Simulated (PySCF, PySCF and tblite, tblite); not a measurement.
# C2H6S: conformers and averaged spectra, part 3 of 3

PySCF and tblite. Atoms count from 0. Earlier steps stand in the parts before.

## 22. Shieldings, conformer 2: PBE0/pcSseg-1 in acetone

Job settings and geometry (Å):

```
{"job": {"xc": "PBE0", "basis": "pcSseg-1", "solvent": "acetone", "kind": "nmr", "pop": false}, "charge": 0, "multiplicity": 1}
C     -1.006804    -0.438870    -0.108909
C      0.199269     0.401906     0.264060
S      1.699203    -0.636889     0.206339
H     -1.922134     0.172118    -0.088572
H     -0.901261    -0.858967    -1.120973
H     -1.140110    -1.276276     0.593229
H      0.313720     1.244127    -0.435499
H      0.082604     0.814519     1.277817
H      2.570804     0.311757     0.610961
```

Output:

```text
coarse grid: 7520 points
cycle   1  E = -477.7103732021  dE =  3.714e-02  |g| = 2.434e-01  |ddm| = 2.461e+00
cycle   2  E = -477.7124140385  dE = -2.041e-03  |g| = 2.435e-01  |ddm| = 4.719e-01
cycle   3  E = -477.7277692632  dE = -1.536e-02  |g| = 2.380e-02  |ddm| = 2.098e-01
cycle   4  E = -477.7278828092  dE = -1.135e-04  |g| = 1.240e-02  |ddm| = 3.616e-02
cycle   5  E = -477.7279180901  dE = -3.528e-05  |g| = 2.443e-03  |ddm| = 1.376e-02
cycle   6  E = -477.7279192882  dE = -1.198e-06  |g| = 9.010e-04  |ddm| = 2.172e-03
final grid: 66400 points
cycle   7  E = -477.7482847399  dE = -1.334e-05  |g| = 6.394e-03  |ddm| = 1.697e-02
cycle   8  E = -477.7482804726  dE =  4.267e-06  |g| = 7.584e-03  |ddm| = 1.127e-02
cycle   9  E = -477.7482947680  dE = -1.430e-05  |g| = 4.610e-04  |ddm| = 6.148e-03
cycle  10  E = -477.7482948196  dE = -5.162e-08  |g| = 8.893e-05  |ddm| = 4.702e-04
cycle  11  E = -477.7482948213  dE = -1.739e-09  |g| = 2.804e-05  |ddm| = 7.218e-05
cycle  12  E = -477.7482948215  dE = -1.764e-10  |g| = 5.553e-06  |ddm| = 2.616e-05
converged SCF energy = -477.7482948215

GIAO shielding tensors (ppm)
atom      isotropic    diamagn.    paramagn.     s11        s22        s33       span
  0 C      168.784     247.490     -78.707    156.967    162.378    187.007     30.040
  1 C      159.916     248.726     -88.809    144.052    161.340    174.358     30.306
  2 S      622.504    1055.713    -433.209    493.256    503.655    870.602    377.346
  3 H       29.799      28.803       0.996     25.247     26.796     37.354     12.107
  4 H       30.200      29.329       0.871     25.997     28.501     36.103     10.105
  5 H       30.183      29.157       1.026     25.995     28.462     36.093     10.098
  6 H       28.570      30.238      -1.668     22.511     27.742     35.458     12.947
  7 H       28.595      30.049      -1.453     22.574     27.743     35.469     12.894
  8 H       28.793      28.671       0.122     21.147     25.719     39.514     18.367
```

It took 3 s on 1 thread of Arm Neoverse V1, shared host; peak memory 0.48 GiB.

Key values: HOMO -6.85 eV, LUMO 0.74 eV; dipole 2.28 D.

## 23. Single-point energy, conformer 2: PBE0/def2-TZVP in acetone

The job, as its differences from that of step 22:

```diff
@@ -1,2 +1,2 @@
-{"job": {"xc": "PBE0", "basis": "pcSseg-1", "solvent": "acetone", "kind": "nmr", "pop": false}, "charge": 0, "multiplicity": 1}
+{"job": {"xc": "PBE0", "basis": "def2-TZVP", "solvent": "acetone", "kind": "sp"}, "charge": 0, "multiplicity": 1}
 C     -1.006804    -0.438870    -0.108909
```

Output:

```text
coarse grid: 7520 points
cycle   1  E = -477.8041395720  dE =  2.790e-02  |g| = 2.597e-01  |ddm| = 1.986e+00
cycle   2  E = -477.8051847776  dE = -1.045e-03  |g| = 2.638e-01  |ddm| = 4.800e-01
cycle   3  E = -477.8230843493  dE = -1.790e-02  |g| = 2.835e-02  |ddm| = 2.006e-01
cycle   4  E = -477.8232331687  dE = -1.488e-04  |g| = 1.538e-02  |ddm| = 3.507e-02
cycle   5  E = -477.8232880858  dE = -5.492e-05  |g| = 2.862e-03  |ddm| = 1.367e-02
cycle   6  E = -477.8232896873  dE = -1.601e-06  |g| = 1.012e-03  |ddm| = 2.449e-03
final grid: 66400 points
cycle   7  E = -477.8193554573  dE = -2.764e-05  |g| = 7.659e-03  |ddm| = 2.826e-02
cycle   8  E = -477.8193505332  dE =  4.924e-06  |g| = 8.494e-03  |ddm| = 1.059e-02
cycle   9  E = -477.8193673208  dE = -1.679e-05  |g| = 7.629e-04  |ddm| = 5.960e-03
cycle  10  E = -477.8193674574  dE = -1.365e-07  |g| = 1.691e-04  |ddm| = 5.829e-04
cycle  11  E = -477.8193674643  dE = -6.922e-09  |g| = 3.654e-05  |ddm| = 1.415e-04
cycle  12  E = -477.8193674645  dE = -2.743e-10  |g| = 1.168e-05  |ddm| = 3.076e-05
converged SCF energy = -477.8193674645
```

Run time: 3.3 s. Hardware: 1 thread of Arm Neoverse V1, shared host; peak memory 0.6 GiB.

In short: HOMO -6.83 eV, LUMO 0.57 eV; dipole 2.23 D.

## 24. Averages: properties at PBE0/pcSseg-1 in acetone

Job settings and geometry (Å):

```
{"job": {"study": "conf", "smiles": "CCS", "search": {"seed": 7615, "n_embed": 90, "ff_keep": 14, "window": 4.0, "nmax": 5, "temps": [180, 230, 298.15, 330, 400], "t_ref": 298.15, "order": 0.0005, "geom": true}, "level": {"nmr": {"xc": "PBE0", "basis": "pcSseg-1", "solvent": "acetone"}, "sp": {"xc": "PBE0", "basis": "def2-TZVP", "solvent": "acetone"}}, "kind": "conf"}, "charge": 0, "multiplicity": 1}
C     -0.868433     0.399857    -0.271116
C      0.205185    -0.550005     0.221687
S      1.717107    -0.566258    -0.793308
H     -1.144303     0.176793    -1.312378
H     -1.773370     0.323360     0.353478
H     -0.523408     1.445080    -0.232981
H      0.475095    -0.346443     1.269525
H     -0.148047    -1.592625     0.186585
H      2.073735     0.716234    -0.561377
```

Output:

```text
conformer  sym    E(xTB)   E(DFT)   G(298.15 K)  weight  dipole/D
    1     C1      0.000    0.000    0.000   0.7809    2.223
    2     Cs      1.349    0.618    0.753   0.2191    2.229

mean shielding (ppm) by class
class atoms           180 K      230 K   298.15 K      330 K      400 K
  0 C  0            163.182    163.453    163.724    163.821     163.99
  1 C  1            159.539    159.558    159.576    159.582    159.594
  2 S  2            593.676    595.073    596.466    596.967    597.835
  3 H  3,4,5         29.995     29.998     30.001     30.002     30.004
  4 H  6,7           28.807     28.796     28.785     28.781     28.775
  5 H  8             29.102     29.087     29.072     29.067     29.058
```

Run time: 12 s. Hardware: 1 thread of Arm Neoverse V1, shared host. This counts the runs that the step sums up.

Against the first level, at 298 K (shifts, ppm; largest changes first):

```csv
atoms,PBE0/pcSseg-1,PBE0/pcSseg-1 in acetone,change
S2,-76,-101,-25
C1,25.2,25.9,+0.7
H8,1.50,2.17,+0.67
C0,21.2,21.7,+0.5
"H6, H7",2.32,2.46,+0.13
"H3, H4, H5",1.21,1.24,+0.03
```

Weights: from PBE0/def2-TZVP energies 1: 77 %, 2: 23 %; from PBE0/def2-TZVP in acetone energies 1: 78 %, 2: 22 % (with a dispersion term where the level has one and the same thermal terms, so they don't follow from the SCF energies alone). Times: 12 s and 12 s.

## 25. Shieldings, conformer 1: PBE0/pcSseg-1 in water

Job settings and geometry (Å):

```
{"job": {"xc": "PBE0", "basis": "pcSseg-1", "solvent": "water", "kind": "nmr", "pop": false}, "charge": 0, "multiplicity": 1}
C     -0.868433     0.399857    -0.271116
C      0.205185    -0.550005     0.221687
S      1.717107    -0.566258    -0.793308
H     -1.144303     0.176793    -1.312378
H     -1.773370     0.323360     0.353478
H     -0.523408     1.445080    -0.232981
H      0.475095    -0.346443     1.269525
H     -0.148047    -1.592625     0.186585
H      2.073735     0.716234    -0.561377
```

Output:

```text
coarse grid: 7520 points
cycle   1  E = -477.7121579682  dE =  3.690e-02  |g| = 2.440e-01  |ddm| = 2.455e+00
cycle   2  E = -477.7147209426  dE = -2.563e-03  |g| = 2.402e-01  |ddm| = 4.742e-01
cycle   3  E = -477.7295899085  dE = -1.487e-02  |g| = 2.509e-02  |ddm| = 2.053e-01
cycle   4  E = -477.7297212353  dE = -1.313e-04  |g| = 1.320e-02  |ddm| = 3.939e-02
cycle   5  E = -477.7297612397  dE = -4.000e-05  |g| = 2.298e-03  |ddm| = 1.400e-02
cycle   6  E = -477.7297622721  dE = -1.032e-06  |g| = 9.210e-04  |ddm| = 2.252e-03
final grid: 66400 points
cycle   7  E = -477.7498233990  dE = -1.375e-05  |g| = 6.520e-03  |ddm| = 1.727e-02
cycle   8  E = -477.7498186456  dE =  4.753e-06  |g| = 7.819e-03  |ddm| = 1.182e-02
cycle   9  E = -477.7498338781  dE = -1.523e-05  |g| = 4.410e-04  |ddm| = 6.448e-03
cycle  10  E = -477.7498339248  dE = -4.669e-08  |g| = 9.377e-05  |ddm| = 4.600e-04
cycle  11  E = -477.7498339268  dE = -1.968e-09  |g| = 2.851e-05  |ddm| = 7.548e-05
cycle  12  E = -477.7498339270  dE = -1.862e-10  |g| = 5.170e-06  |ddm| = 2.711e-05
converged SCF energy = -477.7498339270

GIAO shielding tensors (ppm)
atom      isotropic    diamagn.    paramagn.     s11        s22        s33       span
  0 C      162.350     247.896     -85.546    144.342    156.656    186.053     41.711
  1 C      159.503     248.241     -88.738    141.756    163.239    173.515     31.759
  2 S      590.799    1055.644    -464.845    447.862    517.648    806.887    359.025
  3 H       30.057      29.476       0.581     26.449     28.323     35.399      8.950
  4 H       29.731      29.137       0.594     25.005     26.701     37.485     12.480
  5 H       30.157      30.034       0.122     26.302     28.640     35.527      9.225
  6 H       28.515      29.951      -1.436     22.044     27.960     35.542     13.498
  7 H       29.150      29.585      -0.435     23.380     27.955     36.115     12.735
  8 H       29.098      29.025       0.074     22.256     26.868     38.172     15.916
```

Wall time 3.5 s (1 thread of Arm Neoverse V1, shared host); peak memory 0.49 GiB.

This run: HOMO -6.90 eV, LUMO 0.83 eV; dipole 2.32 D.

## 26. Single-point energy, conformer 1: PBE0/def2-TZVP in water

The job, as its differences from that of step 25:

```diff
@@ -1,2 +1,2 @@
-{"job": {"xc": "PBE0", "basis": "pcSseg-1", "solvent": "water", "kind": "nmr", "pop": false}, "charge": 0, "multiplicity": 1}
+{"job": {"xc": "PBE0", "basis": "def2-TZVP", "solvent": "water", "kind": "sp"}, "charge": 0, "multiplicity": 1}
 C     -0.868433     0.399857    -0.271116
```

Output:

```text
coarse grid: 7520 points
cycle   1  E = -477.8056024931  dE =  2.785e-02  |g| = 2.612e-01  |ddm| = 1.979e+00
cycle   2  E = -477.8071948543  dE = -1.592e-03  |g| = 2.619e-01  |ddm| = 4.588e-01
cycle   3  E = -477.8247341811  dE = -1.754e-02  |g| = 2.904e-02  |ddm| = 2.026e-01
cycle   4  E = -477.8248919076  dE = -1.577e-04  |g| = 1.652e-02  |ddm| = 3.582e-02
cycle   5  E = -477.8249555132  dE = -6.361e-05  |g| = 2.562e-03  |ddm| = 1.349e-02
cycle   6  E = -477.8249567267  dE = -1.213e-06  |g| = 1.052e-03  |ddm| = 2.354e-03
final grid: 66400 points
cycle   7  E = -477.8206013692  dE = -2.914e-05  |g| = 7.856e-03  |ddm| = 2.896e-02
cycle   8  E = -477.8205958580  dE =  5.511e-06  |g| = 8.815e-03  |ddm| = 1.085e-02
cycle   9  E = -477.8206140065  dE = -1.815e-05  |g| = 7.511e-04  |ddm| = 6.142e-03
cycle  10  E = -477.8206141376  dE = -1.311e-07  |g| = 1.720e-04  |ddm| = 5.961e-04
cycle  11  E = -477.8206141447  dE = -7.110e-09  |g| = 4.022e-05  |ddm| = 1.422e-04
cycle  12  E = -477.8206141451  dE = -3.444e-10  |g| = 1.188e-05  |ddm| = 3.163e-05
converged SCF energy = -477.8206141451
```

Wall time 2.8 s (1 thread of Arm Neoverse V1, shared host); peak memory 0.6 GiB.

This run: HOMO -6.87 eV, LUMO 0.65 eV; dipole 2.26 D.

## 27. Shieldings, conformer 2: PBE0/pcSseg-1 in water

Job settings and geometry (Å):

```
{"job": {"xc": "PBE0", "basis": "pcSseg-1", "solvent": "water", "kind": "nmr", "pop": false}, "charge": 0, "multiplicity": 1}
C     -1.006804    -0.438870    -0.108909
C      0.199269     0.401906     0.264060
S      1.699203    -0.636889     0.206339
H     -1.922134     0.172118    -0.088572
H     -0.901261    -0.858967    -1.120973
H     -1.140110    -1.276276     0.593229
H      0.313720     1.244127    -0.435499
H      0.082604     0.814519     1.277817
H      2.570804     0.311757     0.610961
```

Output:

```text
coarse grid: 7520 points
cycle   1  E = -477.7107960628  dE =  3.673e-02  |g| = 2.429e-01  |ddm| = 2.461e+00
cycle   2  E = -477.7128950085  dE = -2.099e-03  |g| = 2.423e-01  |ddm| = 4.699e-01
cycle   3  E = -477.7280912839  dE = -1.520e-02  |g| = 2.370e-02  |ddm| = 2.080e-01
cycle   4  E = -477.7282041783  dE = -1.129e-04  |g| = 1.231e-02  |ddm| = 3.588e-02
cycle   5  E = -477.7282388640  dE = -3.469e-05  |g| = 2.415e-03  |ddm| = 1.363e-02
cycle   6  E = -477.7282400319  dE = -1.168e-06  |g| = 8.991e-04  |ddm| = 2.174e-03
final grid: 66400 points
cycle   7  E = -477.7486044190  dE = -1.335e-05  |g| = 6.385e-03  |ddm| = 1.695e-02
cycle   8  E = -477.7486002238  dE =  4.195e-06  |g| = 7.560e-03  |ddm| = 1.123e-02
cycle   9  E = -477.7486144231  dE = -1.420e-05  |g| = 4.547e-04  |ddm| = 6.108e-03
cycle  10  E = -477.7486144732  dE = -5.011e-08  |g| = 8.860e-05  |ddm| = 4.645e-04
cycle  11  E = -477.7486144749  dE = -1.726e-09  |g| = 2.806e-05  |ddm| = 7.219e-05
cycle  12  E = -477.7486144751  dE = -1.779e-10  |g| = 5.460e-06  |ddm| = 2.620e-05
converged SCF energy = -477.7486144751

GIAO shielding tensors (ppm)
atom      isotropic    diamagn.    paramagn.     s11        s22        s33       span
  0 C      168.784     247.520     -78.736    156.951    162.367    187.033     30.082
  1 C      159.905     248.714     -88.809    143.927    161.357    174.431     30.504
  2 S      623.878    1055.755    -431.877    495.458    504.464    871.713    376.254
  3 H       29.786      28.794       0.993     25.233     26.778     37.348     12.115
  4 H       30.206      29.339       0.867     26.004     28.509     36.106     10.102
  5 H       30.190      29.168       1.022     26.002     28.471     36.096     10.094
  6 H       28.558      30.222      -1.664     22.496     27.723     35.454     12.959
  7 H       28.582      30.032      -1.450     22.558     27.723     35.465     12.906
  8 H       28.743      28.641       0.102     21.092     25.638     39.499     18.407
```

Run time: 3.6 s. Hardware: 1 thread of Arm Neoverse V1, shared host; peak memory 0.49 GiB.

This run: HOMO -6.86 eV, LUMO 0.74 eV; dipole 2.32 D.

## 28. Single-point energy, conformer 2: PBE0/def2-TZVP in water

The job, as its differences from that of step 27:

```diff
@@ -1,2 +1,2 @@
-{"job": {"xc": "PBE0", "basis": "pcSseg-1", "solvent": "water", "kind": "nmr", "pop": false}, "charge": 0, "multiplicity": 1}
+{"job": {"xc": "PBE0", "basis": "def2-TZVP", "solvent": "water", "kind": "sp"}, "charge": 0, "multiplicity": 1}
 C     -1.006804    -0.438870    -0.108909
```

Output:

```text
coarse grid: 7520 points
cycle   1  E = -477.8045368388  dE =  2.751e-02  |g| = 2.591e-01  |ddm| = 1.986e+00
cycle   2  E = -477.8056779556  dE = -1.141e-03  |g| = 2.625e-01  |ddm| = 4.790e-01
cycle   3  E = -477.8233917448  dE = -1.771e-02  |g| = 2.816e-02  |ddm| = 1.988e-01
cycle   4  E = -477.8235389846  dE = -1.472e-04  |g| = 1.524e-02  |ddm| = 3.482e-02
cycle   5  E = -477.8235927738  dE = -5.379e-05  |g| = 2.826e-03  |ddm| = 1.363e-02
cycle   6  E = -477.8235943322  dE = -1.558e-06  |g| = 1.009e-03  |ddm| = 2.511e-03
final grid: 66400 points
cycle   7  E = -477.8196593016  dE = -2.765e-05  |g| = 7.654e-03  |ddm| = 2.825e-02
cycle   8  E = -477.8196544641  dE =  4.837e-06  |g| = 8.473e-03  |ddm| = 1.057e-02
cycle   9  E = -477.8196711539  dE = -1.669e-05  |g| = 7.538e-04  |ddm| = 5.934e-03
cycle  10  E = -477.8196712869  dE = -1.330e-07  |g| = 1.674e-04  |ddm| = 5.770e-04
cycle  11  E = -477.8196712937  dE = -6.774e-09  |g| = 3.660e-05  |ddm| = 1.408e-04
cycle  12  E = -477.8196712939  dE = -2.771e-10  |g| = 1.157e-05  |ddm| = 3.115e-05
converged SCF energy = -477.8196712939
```

Wall time 3 s (1 thread of Arm Neoverse V1, shared host); peak memory 0.61 GiB.

Key values: HOMO -6.84 eV, LUMO 0.58 eV; dipole 2.27 D.

## 29. The ensemble: properties at PBE0/pcSseg-1 in water

Job settings and geometry (Å):

```
{"job": {"study": "conf", "smiles": "CCS", "search": {"seed": 7615, "n_embed": 90, "ff_keep": 14, "window": 4.0, "nmax": 5, "temps": [180, 230, 298.15, 330, 400], "t_ref": 298.15, "order": 0.0005, "geom": true}, "level": {"nmr": {"xc": "PBE0", "basis": "pcSseg-1", "solvent": "water"}, "sp": {"xc": "PBE0", "basis": "def2-TZVP", "solvent": "water"}}, "kind": "conf"}, "charge": 0, "multiplicity": 1}
C     -0.868433     0.399857    -0.271116
C      0.205185    -0.550005     0.221687
S      1.717107    -0.566258    -0.793308
H     -1.144303     0.176793    -1.312378
H     -1.773370     0.323360     0.353478
H     -0.523408     1.445080    -0.232981
H      0.475095    -0.346443     1.269525
H     -0.148047    -1.592625     0.186585
H      2.073735     0.716234    -0.561377
```

Output:

```text
conformer  sym    E(xTB)   E(DFT)   G(298.15 K)  weight  dipole/D
    1     C1      0.000    0.000    0.000   0.7836    2.261
    2     Cs      1.349    0.627    0.762   0.2164    2.269

mean shielding (ppm) by class
class atoms           180 K      230 K   298.15 K      330 K      400 K
  0 C  0            163.202    163.472    163.742     163.84    164.009
  1 C  1            159.556    159.573     159.59    159.596    159.607
  2 S  2            595.178    596.566    597.957    598.459    599.329
  3 H  3,4,5         29.992     29.995     29.999       30.0     30.002
  4 H  6,7           28.798     28.787     28.776     28.772     28.765
  5 H  8             29.051     29.036     29.022     29.016     29.007
```

It took 13 s on 1 thread of Arm Neoverse V1, shared host. This counts the runs that the step sums up.

Against the first level, at 298 K (shifts, ppm; largest changes first):

```csv
atoms,PBE0/pcSseg-1,PBE0/pcSseg-1 in water,change
S2,-76,-103,-26
C1,25.2,25.9,+0.7
H8,1.50,2.22,+0.72
C0,21.2,21.8,+0.5
"H6, H7",2.32,2.46,+0.14
"H3, H4, H5",1.21,1.24,+0.03
```

Weights: from PBE0/def2-TZVP energies 1: 77 %, 2: 23 %; from PBE0/def2-TZVP in water energies 1: 78 %, 2: 22 % (with a dispersion term where the level has one and the same thermal terms, so they don't follow from the SCF energies alone). Times: 12 s and 13 s.

## 30. What came out

The summary covers parts 1 to 3.

| quantity | value |
| --- | --- |
| conformers | 2; the first in weight is no. 1 (C1), 77 % at 298 K |
| root-mean-square dipole | 1.67 D |
| averaged 13C shifts (PBE0/pcSseg-1) | 25.2, 21.2 ppm |
| averaged 1H shifts (PBE0/pcSseg-1) | 2.32, 1.50, 1.21 ppm |

What this shows: At 298 K conformer 1 holds 77 % of the ensemble (85 % at 180 K, 73 % at 400 K). Among conformers over 5 %, C0 differs by 7.1 ppm, while the average moves by 0.8 ppm from 180 to 400 K. Protons on O, N, S or Se exchange and bind to solvent, so their values hold for the lone molecule only. Going from PBE0/pcSseg-1 to PBE0/pcSseg-1 in cyclohexane moves S2 most, by 10 ppm; the energies behind both averages, dispersion terms included where typed, rank the same conformer first. Going from PBE0/pcSseg-1 to PBE0/pcSseg-1 in chloroform moves S2 most, by 19 ppm; the energies behind both averages, dispersion terms included where typed, rank the same conformer first. Between PBE0/pcSseg-1 and PBE0/pcSseg-1 in acetone, S2 changes most, by 25 ppm; the energies behind both averages, dispersion terms included where typed, rank the same conformer first. Between PBE0/pcSseg-1 and PBE0/pcSseg-1 in water, S2 changes most, by 26 ppm; the energies behind both averages, dispersion terms included where typed, rank the same conformer first.
